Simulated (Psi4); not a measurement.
**C3H7 (methylethyl) at UTPSSh/6-311+G(d,p)**

What is the vertical electron affinity of C3H7 (methylethyl) at UTPSSh/6-311+G**? 

The results are computed with Psi4 1.11.

1 further run of the same task is left out (set aside as unsound or not needed).

### 1 The structure to begin with

C3H7 has 10 atoms, charge 0, and is taken as a doublet. As SMILES, `C[CH]C`. Geometry: relaxed at PBE0-D4/def2-TZVP.

Bond lengths: C1–C2 1.481 Å, C2–C3 1.481 Å, C1–H4 1.096 Å, C1–H5 1.092 Å, C1–H6 1.102 Å, C2–H7 1.084 Å, C3–H8 1.096 Å, C3–H9 1.092 Å, C3–H10 1.102 Å. Some angles: C1–C2–C3 120.7°, C1–C2–H7 119.0°, C3–C2–H7 119.0°, C2–C1–H4 111.4°, C2–C1–H5 112.2°, C2–C1–H6 111.9°, C2–C3–H8 111.4°, C2–C3–H9 112.2°, C2–C3–H10 111.9°, H4–C1–H5 108.1°.

### 2 The energy at UTPSSh/6-311+G(d,p)

The input, calc.inp:

```
memory 1.6 GB

molecule {
  0 2
  C
  C 1 r2
  C 2 r3 1 a3
  H 1 r4 2 a4 3 d4
  H 1 r5 4 a5 2 d5
  H 1 r6 5 a6 4 d6
  H 2 r7 1 a7 5 d7
  H 3 r8 2 a8 7 d8
  H 3 r9 8 a9 2 d9
  H 3 r10 9 a10 8 d10

  r2 = 1.480903
  r3 = 1.480946
  a3 = 120.69243
  r4 = 1.096392
  a4 = 111.4187
  d4 = -47.93487
  r5 = 1.091673
  a5 = 108.11374
  d5 = 123.67582
  r6 = 1.101967
  a6 = 107.01887
  d6 = -113.72386
  r7 = 1.084159
  a7 = 119.00379
  d7 = 23.88601
  r8 = 1.09645
  a8 = 111.42036
  d8 = -145.24352
  r9 = 1.091566
  a9 = 108.11541
  d9 = -123.69202
  r10 = 1.102037
  a10 = 107.01361
  d10 = 113.71074
  units angstrom
  symmetry c1
}

set {
  basis 6-311+G**
  reference uks
  puream true
  e_convergence 1e-09
  d_convergence 1e-08
  scf_type pk
  dft_radial_points 99
  dft_spherical_points 590
  maxiter 100
}

energy("tpssh")
```

On the command line:

```
$ psi4 calc.inp calc.out -n 1
```

calc.out:

```text
[...]
  Running in c1 symmetry.
[...]
  Nuclear repulsion =   75.722083616104257
[...]
  Multiplicity = 2
[...]
  Nalpha       = 13
  Nbeta        = 12
[...]
    Number of basis functions: 108
[...]
   @UKS iter   1:  -118.02761889775215   -2.12957e-01   8.95467e-03 ADIIS/DIIS
[...]
   @UKS iter  14:  -118.52149011042269   -6.82121e-13   1.91975e-09 DIIS
[...]
   @S^2 Observed:                7.554647315E-01
[...]
    Orbital Energies [Eh]
    ---------------------
    Alpha Occupied:
       1A    -10.112557     2A    -10.102184     3A    -10.102177
       4A     -0.765541     5A     -0.673352     6A     -0.554379
       7A     -0.437201     8A     -0.415450     9A     -0.393619
      10A     -0.370664    11A     -0.338876    12A     -0.332795
      13A     -0.173189
    Alpha Virtual:
      14A      0.009360    15A      0.030816    16A      0.033589
      17A      0.046672    18A      0.065031    19A      0.073869
      20A      0.080679    21A      0.084814    22A      0.103108
      23A      0.116794    24A      0.121718    25A      0.138258
[...]
  @UKS Final Energy:  -118.52149011042269
   => Energetics <=
    Nuclear Repulsion Energy =             75.7220836161042570
    One-Electron Energy =                -307.4564204487213601
    Two-Electron Energy =                 130.3308511159024476
    DFT Exchange-Correlation Energy =     -17.1180043937080484
    Empirical Dispersion Energy =           0.0000000000000000
    VV10 Nonlocal Energy =                  0.0000000000000000
    Total Energy =                       -118.5214901104226897
[...]
 Multipole Moments:
 ------------------------------------------------------------------------------------
     Multipole            Electronic (a.u.)      Nuclear  (a.u.)        Total (a.u.)
 ------------------------------------------------------------------------------------
 L = 1.  Multiply by 2.5417464519 to convert [e a0] to [Debye]
 Dipole X            :          0.1249849           -0.1977489           -0.0727640
 Dipole Y            :          0.7559574           -0.8047478           -0.0487904
 Dipole Z            :          0.4303240           -0.4580966           -0.0277726
 Magnitude           :                                                    0.0919044
[...]
```

Wall time 89 s (1 thread of AMD EPYC 9R45 (Zen 5), shared host); peak memory 0.61 GiB.

### 3 The singlet anion, same level

The input, job.in:

```
memory 1.6 GB

molecule system {
  -1 1
  C     -0.670800     0.774700    -0.789100
  C      0.422000    -0.150000    -0.409900
  C      0.462500    -0.759500     0.939200
  H     -1.652400     0.364700    -0.523700
  H     -0.672300     0.993600    -1.858600
  H     -0.593400     1.739600    -0.262500
  H      1.301400    -0.211400    -1.041000
  H     -0.510700    -1.180900     1.217600
  H      1.208800    -1.552900     1.010400
  H      0.704900    -0.018000     1.717600
  symmetry c1
  no_reorient
  no_com
}

set basis 6-311+G**
set reference rks
set puream true
set e_convergence 1e-09
set d_convergence 1e-08
set scf_type pk
set dft_radial_points 99
set dft_spherical_points 590

e, wfn = energy("tpssh", return_wfn=True)
oeprop(wfn, "LOWDIN_CHARGES", "MULLIKEN_CHARGES", "DIPOLE")
```

On the command line:

```
$ psi4 -n 1 job.in job.out
```

job.out:

```text
[...]
  Running in c1 symmetry.
[...]
  Nuclear repulsion =   75.722075135983431
[...]
  Multiplicity = 1
[...]
  Nalpha       = 13
  Nbeta        = 13
[...]
    Number of basis functions: 108
[...]
   @RKS iter   1:  -117.61064236243952    2.04019e-01   1.15329e-02 DIIS/ADIIS
[...]
   @RKS iter  15:  -118.48780369935608   -5.85487e-12   3.12365e-09 DIIS
[...]
    Orbital Energies [Eh]
    ---------------------
    Doubly Occupied:
       1A     -9.899138     2A     -9.899133     3A     -9.827212
       4A     -0.527869     5A     -0.461900     6A     -0.314115
       7A     -0.220191     8A     -0.193870     9A     -0.179717
      10A     -0.161249    11A     -0.118751    12A     -0.104402
      13A      0.110660
[...]
  @RKS Final Energy:  -118.48780369935608
   => Energetics <=
    Nuclear Repulsion Energy =             75.7220751359834310
    One-Electron Energy =                -312.9532689046823180
    Two-Electron Energy =                 136.0356053158722034
    DFT Exchange-Correlation Energy =     -17.2922152465294090
    Empirical Dispersion Energy =           0.0000000000000000
    VV10 Nonlocal Energy =                  0.0000000000000000
    Total Energy =                       -118.4878036993560926
[...]
 Multipole Moments:
 ------------------------------------------------------------------------------------
     Multipole            Electronic (a.u.)      Nuclear  (a.u.)        Total (a.u.)
 ------------------------------------------------------------------------------------
 L = 1.  Multiply by 2.5417464519 to convert [e a0] to [Debye]
 Dipole X            :         -2.4276507            2.0191724           -0.4084783
 Dipole Y            :          1.5297668           -1.2738644            0.2559024
 Dipole Z            :          2.9496541           -2.4547542            0.4948998
 Magnitude           :                                                    0.6908447
[...]
  Mulliken Charges: (a.u.)
   Center  Symbol    Alpha    Beta     Spin     Total
       1     C     3.26244  3.26244  0.00000 -0.52488
       2     C     3.25953  3.25953  0.00000 -0.51906
       3     C     3.26242  3.26242  0.00000 -0.52485
       4     H     0.45727  0.45727  0.00000  0.08545
       5     H     0.44920  0.44920  0.00000  0.10161
       6     H     0.47306  0.47306  0.00000  0.05388
       7     H     0.45653  0.45653  0.00000  0.08694
       8     H     0.45729  0.45729  0.00000  0.08543
       9     H     0.44918  0.44918  0.00000  0.10163
      10     H     0.47308  0.47308  0.00000  0.05384
[...]
```

It took 58 s on 1 thread of AMD EPYC 9R45 (Zen 5), shared host; peak memory 0.62 GiB.

### 4 Summary of results

At UTPSSh/6-311+G**:

| quantity | value |
| --- | --- |
| doublet C3H7: total energy | -118.52149 Eh |
| doublet C3H7: dipole moment | 0.23 D |
| doublet C3H7: HOMO energy (highest over α and β) | -4.71 eV |
| doublet C3H7: LUMO energy (lowest over α and β) | -1.29 eV |
| doublet C3H7: ⟨S²⟩ | 0.755 |
| singlet anion: total energy | -118.48780 Eh |
| singlet anion: HOMO energy | 3.01 eV |
| singlet anion: LUMO energy | 4.08 eV |
| singlet anion: HOMO–LUMO gap (to an unbound level, set by the basis) | 1.07 eV |
| vertical electron affinity (to the singlet anion) | -0.917 eV |

The anion lies 0.92 eV (21.1 kcal/mol) above the neutral: the electron isn't bound at this level, and such a value depends on the basis. The HOMO (singlet anion) lies at positive energy, 3.01 eV; only total energies tell whether the electron is bound.
